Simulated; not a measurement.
Results of HSE06 (PAW) for bcc Ta.

A relaxed, unreconstructed slab of the (111) face has 12 atoms, two equal faces of 18.931 Å² each and an energy of -119185.6134 eV. A bulk cell of 3 atoms with the same orientation and in-plane k mesh has -29798.1949 eV. Energies are extrapolated to zero smearing.

Run with plane-wave cutoff 500 eV, 6×6×1 k mesh (along the axes of the cell as run), Fermi–Dirac smearing 0.1 eV, scalar-relativistic PAW data made under PBE.

Worked out: γ = (E_slab − N E_bulk per atom)/2A = [-119185.6134 − 12 × (-29798.1949/3)]/(2 × 18.931) = 0.1893 eV/Å². With 16.022 J/m² per eV/Å² this is 3.03 J/m², or 3.58 eV per surface cell and face.

Note: exact exchange on metals is sensitive to the k mesh and can open a false gap; the run warned that its exchange threshold was loose for the stress.
